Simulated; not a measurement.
## How the width of the whole s-p valence band of rock-salt LiF moves with the method

No measured value is used here.

| level (code) | value (eV) |
|---|---|
| LDA | 19.59 |
| PBE | ? |
| PBEsol | ? |
| r²SCAN | 21.11 |
| B3LYP (VWN-RPA form) | 21.13 |
| HSE06 | 21.57 |
| Hartree–Fock | 26.22 |

Fill in the missing entries.


- PBE, value (eV): 19.97
- PBEsol, value (eV): 19.86

Widths are read from band energies on the run's k points.  Values are at the measured cell. Cutoffs and k meshes differ between the levels. The program's density-functional and Hartree–Fock values are scalar-relativistic unless marked +SOC, with PAW data made under PBE.
